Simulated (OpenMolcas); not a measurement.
# BN (boron nitride), step by step, part 2 of 2

OpenMolcas 26.06. The steps go on from the part before.

**5. The energy at SC-NEVPT2(6,6)/STO-3G (run 4)**

Input file step4.input:

```
* BN NEVPT2

&GATEWAY
 BASLIB
 $CurrDir
 COORD
 2
 angstrom
 B        0.000000       0.000000      -0.681250
 N        0.000000       0.000000       1.291950
 BASIS
 STO-3G
 GROUP
 NoSym

&SEWARD

&RASSCF
 FILEORB
 $CurrDir/step2.RasOrb
 SPIN
 3
 NACTEL
 6 0 0
 INACTIVE
 3
 RAS2
 6
 ORBLISTING
 Nothing

&CASPT2
 SC-NEVPT2
 FROZEN
 2
```

The basis set STO-3G is read from a file made from the Basis Set Exchange's data (not shown).

Run with:

```console
$ export MOLCAS_MEM=1860
$ pymolcas step4.input > step4.log
```

Standard output (excerpt; [...] marks lines left out):

```text
--- Start Module: gateway ---
[...]
--- Stop Module: gateway /rc=_RC_ALL_IS_WELL_ ---
[...]
      Basis functions           10
[...]
--- Start Module: rasscf ---
[...]
      Number of active orbitals                  6
[...]
      Spin quantum number                      1.0
[...]
      Active orbitals                            6
[...]
      Number of CSFs                           189
[...]
      Number of root(s) required                 1
[...]
      Convergence after  4 iterations
[...]
      printout of CI-coefficients larger than  0.05 for root  1
      energy=     -77.938213
      conf/sym  111111     Coeff  Weight
             1  22uu00  -0.93575 0.87563
            14  2udu0u  -0.12429 0.01545
            32  2uud0u   0.07092 0.00503
            34  2uuu0d   0.10374 0.01076
            35  2uu0ud   0.05724 0.00328
            80  20uu02   0.20262 0.04105
[...]
      Natural orbitals and occupation numbers for root  1
      sym 1:   1.928262   1.854652   1.000000   0.996833   0.081794   0.138458
      ************************************************************************************************************************
      *                                                    Final results                                                     *
[...]
::    RASSCF root number  1 Total energy:    -77.93821300
[...]
      Total electronic charge=   12.000000
      Total            charge=   -0.000000
[...]
      Dipole Moment (debye):
      Origin of the operator (angstrom)=    0.0000    0.0000    0.4234
                   X=  2.4167E-05               Y= -1.1391E-04               Z= -8.6138E-01           Total=  8.6138E-01
      Quadrupole Moment (debye*angstrom):
[...]
--- Stop Module: rasscf /rc=_RC_ALL_IS_WELL_ ---
--- Start Module: caspt2 ---
[...]
 ###    WARNING: User changed nr of frozen orbitals.                         ###
 ###############################################################################
[...]
      E2 (Variational):          -0.0084601778
[...]
      E2 (Variational):          -0.0082066920
      Total energy:             -77.9464196958
[...]
      Reference weight:           0.99535
[...]
::    SC-NEVPT2 Root  1     Total energy:    -77.94641970
[...]
--- Stop Module: caspt2 /rc=_RC_ALL_IS_WELL_ ---
[...]
```

Run time: 1.6 s. Hardware: 1 thread of Arm Neoverse V2, shared host; peak memory 0.37 GiB.

**6. The energy at MRCI(6,6)/STO-3G (run 5)**

Input file step5.input:

```
&GATEWAY
BasLib=$CurrDir
Coord
2
angstrom
B        0.000000       0.000000      -0.681250
N        0.000000       0.000000       1.291950
Basis=STO-3G
Group=NoSym
&SEWARD
&RASSCF
FileOrb=$CurrDir/step2.RasOrb
Spin=3
Nactel=6 0 0
Inactive=3
Ras2=6
OrbListing=Nothing
&MOTRA
LumOrb
Frozen=2
&GUGA
Electrons=8
Spin=3
Inactive=1
Active=6
CIAll=1
&MRCI
SDCI
```

The basis set STO-3G is read from a file made from the Basis Set Exchange's data (not shown).

Run with:

```console
$ export MOLCAS_MEM=1860
$ pymolcas step5.input > step5.log
```

Standard output (excerpt; [...] marks lines left out):

```text
--- Start Module: gateway ---
[...]
--- Stop Module: gateway /rc=_RC_ALL_IS_WELL_ ---
[...]
      Basis functions           10
[...]
      Number of active orbitals                  6
[...]
      Spin quantum number                      1.0
[...]
      Active orbitals                            6
[...]
      Number of CSFs                           189
[...]
      Number of root(s) required                 1
[...]
      Convergence after  4 iterations
[...]
      printout of CI-coefficients larger than  0.05 for root  1
      energy=     -77.938213
      conf/sym  111111     Coeff  Weight
             1  22uu00  -0.93575 0.87563
            14  2udu0u  -0.12429 0.01545
            32  2uud0u   0.07092 0.00503
            34  2uuu0d   0.10374 0.01076
            35  2uu0ud   0.05724 0.00328
            80  20uu02   0.20262 0.04105
[...]
      Natural orbitals and occupation numbers for root  1
      sym 1:   1.928262   1.854652   1.000000   0.996833   0.081794   0.138458
      ************************************************************************************************************************
      *                                                    Final results                                                     *
[...]
::    RASSCF root number  1 Total energy:    -77.93821300
[...]
      Dipole Moment (debye):
      Origin of the operator (angstrom)=    0.0000    0.0000    0.4234
                   X=  2.4167E-05               Y= -1.1391E-04               Z= -8.6138E-01           Total=  8.6138E-01
      Quadrupole Moment (debye*angstrom):
[...]
      *** WARNING: Default frozen orbitals is overwritten by user input.
      *** Default values:   2
[...]
--- Start Module: guga ---
[...]
--- Stop Module: guga /rc=_RC_ALL_IS_WELL_ ---
--- Start Module: mrci ---
[...]
       (But an ACPF correction will be computed)
       USE THE DEFAULT ACPF G-VALUE GFAC=  0.25000000000000000
[...]
                      CI ENERGY:   -77.96179265
[...]
                ACPF CORRECTION:    -0.00079695
[...]
      Total electronic charge=   12.000000
      Total            charge=    0.000000
[...]
     ACPF CORRECTION:     -0.00079695
[...]
  CI State   1     Total energy:    -77.96179265     QDav:     -0.00107471     QACPF:     -0.00079695
[...]
--- Stop Module: mrci /rc=_RC_ALL_IS_WELL_ ---
[...]
```

It took 2.4 s on 1 thread of Arm Neoverse V2, shared host; peak memory 0.37 GiB.

**7. Outcome**

This closing draws on all 2 parts.

```
                                                    quantity                value
                             run 1, UHF/STO-3G: total energy         -77.88544 Eh
                            run 1, UHF/STO-3G: dipole moment               0.98 D
       run 1, UHF/STO-3G: HOMO energy (highest over α and β)             -5.79 eV
        run 1, UHF/STO-3G: LUMO energy (lowest over α and β)              6.50 eV
                                     run 1, UHF/STO-3G: ⟨S²⟩                2.637
                     run 2, CASSCF(6,6)/STO-3G: total energy         -77.93821 Eh
   run 2, CASSCF(6,6)/STO-3G: dipole moment (CASSCF density)               0.86 D
                  run 4, SC-NEVPT2(6,6)/STO-3G: total energy         -77.94642 Eh
run 4, SC-NEVPT2(6,6)/STO-3G: dipole moment (CASSCF density)               0.86 D
                       run 5, MRCI(6,6)/STO-3G: total energy         -77.96179 Eh
     run 5, MRCI(6,6)/STO-3G: dipole moment (CASSCF density)               0.86 D
                                   run 3, CASPT2(6,6)/STO-3G  no result (crashed)
```

⟨S²⟩ (run 1, UHF/STO-3G) is 2.64 where a pure triplet has 2.00: the reference is spin-contaminated. 1 of the 5 runs did not end normally.
